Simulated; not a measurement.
Worked example: C3H3NO → C2H3O+ + CN + e⁻

Species: C3H3NO `CC(=O)C#N`, singlet; C2H3O+ `CC#[O+]`, singlet; CN, doublet. 

Shapes, held fixed at every level: PBE0-D4/def2-TZVP. Programs: an electronic-structure code. Electronic energies: no zero-point or thermal term.

At B2PLYP/def2-TZVPP; 1 Eh = 27.2114 eV:

| species | energy (Eh) |
| --- | --- |
| C3H3NO | -245.979800 |
| C2H3O+ | -152.872493 |
| CN | -92.682078 |

Question: Work out ΔE of the reaction at this level.

Answer: 
1. Products less reactants: (-152.872493) + (-92.682078) − [(-245.979800)] = 0.425229 Eh = +11.57 eV.

Other levels give +10.18 (HF/def2-TZVPP) to +11.87 eV (wB97X-V/def2-TZVPP). No measured value is set beside it here. Spin contamination: CN (⟨S²⟩ up to 1.11). Open shells run unrestricted unless RO is named. The onset seen in experiment also holds zero-point changes and kinetic shifts.

Cost: 24 timed runs behind this (inputs of 2 to 8 atoms) took 0.75 to 73 s of wall time each (median 3.3 s), on 2 threads of AMD EPYC 7R13 (where recorded), plus one NVIDIA H100 GPU for 2 of the runs. Some hosts and some GPUs were shared, and the program was a development build.
